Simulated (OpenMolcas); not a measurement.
**HF/ANO-L-VDZ (RICD fitting, C-PCM ethanol) run of C3H3N (Z-propargylimine)**

What is the vertical ionisation energy of C3H3N (Z-propargylimine) at HF/ANO-L-VDZ (RICD fitting, C-PCM ethanol)? 

The calculation is run with OpenMolcas 26.06.

**1. The structure to begin with**

C3H3N has 7 atoms, charge 0, and is taken as a singlet. As SMILES, `[H]/N=C\C#C`. Geometry: relaxed at GFN2-xTB.

Bond lengths: N2–C3 1.259 Å, C3–C4 1.422 Å, C4–C5 1.202 Å, H1–N2 1.020 Å, C3–H6 1.087 Å, C5–H7 1.050 Å. Angles: N2–C3–C4 126.8°, C3–C4–C5 175.8°, N2–C3–H6 117.4°, C4–C3–H6 115.8°, H1–N2–C3 115.0°, C4–C5–H7 178.0°.

**2. The energy at HF/ANO-L-VDZ (RICD fitting, C-PCM ethanol)**

Contents of run.inp:

```
* C3H3N Hartree-Fock

&GATEWAY
 XBAS
 H.ANO-L-VDZ
 N.ANO-L-VDZ
 C.ANO-L-VDZ
 End of Basis
 ZMAT
 H1
 N2 1 1.019794
 C3 2 1.259357 1 114.95462
 C4 3 1.421684 2 126.84189 1 -0.01627
 C5 4 1.201891 2 150.9527 1 -1.07804
 H6 3 1.087444 2 117.36485 1 -179.94184
 H7 5 1.050067 6 163.23 3 179.41939
 End of ZMAT
 RICD
 aCD
 RF-Input
 PCM-Model
 Solvent=ethanol
 Conductor
 End of RF-Input

&SEWARD

&SCF
 PrOrbitals
 1
```

Command:

```
$ export MOLCAS_MEM=1860
$ pymolcas run.inp > run.log
```

The program printed:

```text
--- Start Module: gateway ---

                                              &GATEWAY

                       available to each process: 1.9 GB of memory, 1 thread

++    Symmetry information:
      ---------------------

                    Character Table for C1

                             E
                    a        1  x, y, xy, Rz, z, xz, Ry, yz, Rx, I
--

++    Basis set information:
      ----------------------

      Basis set label: H.ANO-L...2S.

      Electronic valence basis set:
      ------------------
      Associated Effective Charge   1.000000 au
      Associated Actual Charge      1.000000 au
      Nuclear Model: Point charge

      Shell  nPrim  nBasis  Cartesian Spherical Contaminant
         s       8       2        X

      Basis set label: N.ANO-L...3S2P.

      Electronic valence basis set:
      ------------------
      Associated Effective Charge   7.000000 au
      Associated Actual Charge      7.000000 au
      Nuclear Model: Point charge

      Shell  nPrim  nBasis  Cartesian Spherical Contaminant
         s      14       3        X
         p       9       2        X

      Basis set label: C.ANO-L...3S2P.

[... 149 lines left out ...]
      Nuclear repulsion energy =   91.00993657
[... 50 lines left out ...]
++ Convergence information
                                   SCF        iterations: Energy and convergence statistics
[... 17 lines left out ...]
       Convergence after  13 Iterations
[... 3 lines left out ...]
 *                                             SCF/KS-DFT Program, Final results                                             *
 *                                                       Final Results                                                       *
[... 74 lines left out ...]
++    Natural Bond Order analysis
      ---------------------------
      Based on LoProp computed density
      -------------------------------------------------------------------------------------
      Atom A       Atom B       Bond Order
        C4           C5             0.786
      -------------------------------------------------------------------------------------
      NBO located      1.572 electrons involved in    1 bonds.
      NBO located      0.998 non-bonded electrons on atom N2
      NBO located      1.000 non-bonded electrons on atom C3
      NBO located      0.999 non-bonded electrons on atom C4
      NBO located      0.999 non-bonded electrons on atom C5
      The remaining   11.108 electrons are to be considered as diffuse
--

++    Molecular properties:
      ---------------------

      Charge (e):
                      =   -0.0000
      Dipole Moment (debye):
      Origin of the operator (angstrom)=    1.6764   -0.0029    0.9170
                   X=  3.2354E+00               Y= -7.3272E-03               Z= -1.5672E+00           Total=  3.5950E+00
      Quadrupole Moment (debye*angstrom):
      Origin of the operator (angstrom)=    1.6764   -0.0029    0.9170
                  XX= -2.8085E+01              XY= -2.2712E-02              XZ=  6.2042E-01              YY= -2.6331E+01
                  YZ=  9.5378E-03              ZZ= -2.1313E+01
      In traceless form (debye*angstrom)
                  XX= -4.2630E+00              XY= -3.4068E-02              XZ=  9.3062E-01              YY= -1.6321E+00
                  YZ=  1.4307E-02              ZZ=  5.8951E+00
--

--- Stop Module: scf /rc=_RC_ALL_IS_WELL_ ---
--- Module scf spent 6 seconds ---

.##################.
.# Happy landing! #.
.##################.

    Timing: Wall=7.05 User=6.57 System=0.21
```

Wall time 7.5 s (1 thread of Intel Xeon 6975P-C (Granite Rapids), shared host); peak memory 0.24 GiB.

**3. The doublet cation, same level**

Contents of run.inp:

```
>>> EXPORT MOLCAS_PRINT=2
&GATEWAY
XBAS
H.ANO-L-VDZ
N.ANO-L-VDZ
C.ANO-L-VDZ
End of Basis
ZMAT
H1
N2 1 1.019794
C3 2 1.259357 1 114.95462
C4 3 1.421684 2 126.84189 1 -0.01627
C5 4 1.201891 2 150.9527 1 -1.07804
H6 3 1.087444 2 117.36485 1 -179.94184
H7 5 1.050067 6 163.23 3 179.41939
End of ZMAT
RICD
ACD
RF-INPUT
PCM-Model
Solvent=ethanol
Conductor
End of RF-Input
&SEWARD
&SCF
UHF
CHARGE=1
SPIN=2
PRORBITALS=1
```

Command:

```
$ export MOLCAS_MEM=1860
$ pymolcas run.inp > run.log
```

The program printed (excerpt; [...] marks lines left out):

```text
--- Start Module: gateway ---
[...]
       Convergence after  27 Iterations
[...]
      Dipole Moment (debye):
      Origin of the operator (angstrom)=    1.6764   -0.0029    0.9170
                   X= -3.1096E+00               Y= -3.5054E-03               Z= -5.2032E-01           Total=  3.1528E+00
      Center of Charge (angstrom)
[...]
--- Stop Module: scf /rc=_RC_ALL_IS_WELL_ ---
[...]
```

Run time: 13 s. Hardware: 1 thread of Intel Xeon 6975P-C (Granite Rapids), shared host; peak memory 0.24 GiB.

**4. What came out**

At HF/ANO-L-VDZ (RICD fitting, C-PCM ethanol):

```
                                          quantity          value
                       singlet C3H3N: total energy  -169.66127 Eh
                      singlet C3H3N: dipole moment         3.59 D
                        singlet C3H3N: HOMO energy      -10.94 eV
                        singlet C3H3N: LUMO energy        2.06 eV
                      singlet C3H3N: HOMO–LUMO gap       13.00 eV
                      doublet cation: total energy  -169.42450 Eh
doublet cation: HOMO energy (highest over α and β)      -12.65 eV
 doublet cation: LUMO energy (lowest over α and β)       -1.54 eV
                              doublet cation: ⟨S²⟩          1.224
vertical ionisation energy (to the doublet cation)       6.443 eV
```

In words: The vertical ionisation energy comes to 6.44 eV (622 kJ/mol). The continuum is in equilibrium with both charges, so this lies below a true vertical value in solution, where the slow polarisation stays frozen. −ε(HOMO) before ionisation, 10.94 eV, is 4.50 eV above this ionisation energy. Mulliken charges (singlet C3H3N) run from -0.47 on N2 to +0.28 on H1; they depend strongly on the basis. ⟨S²⟩ (doublet cation) is 1.22 where a pure doublet has 0.75: the reference is spin-contaminated.
